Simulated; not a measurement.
System: 1T (CdI2-type) HfSe₂. Method: rVV10 (PAW).

Run with plane-wave cutoff 520 eV, 12×12×6 k mesh (along the axes of the cell as run), Fermi–Dirac smearing 0.01 eV, scalar-relativistic PAW data made under PBE.

The cell is scaled about its equilibrium volume:

Shape and atoms are relaxed at each volume.

| V (Å³/atom) | P (GPa) | direct gap at Γ (eV) | smallest gap on the k mesh (eV) | c (Å) |
|---|---|---|---|---|
| 24.737 | 1.56 | 1.243 | 0.226 | 6.053 |
| 25.253 | 0.71 | 1.304 | 0.327 | 6.125 |
| 25.768 | -0.01 | 1.364 | 0.425 | 6.200 |
| 26.283 | -0.57 | 1.431 | 0.523 | 6.283 |
| 26.799 | -1.01 | 1.440 | 0.558 | 6.371 |

The fundamental gap (0.42 eV at the equilibrium volume, with added k points) lies elsewhere than Γ–Γ.

Note: the bulk modulus comes from volumes at which shape and atoms were relaxed.

Spin–orbit coupling is not included.

The program is a code for electronic structure.
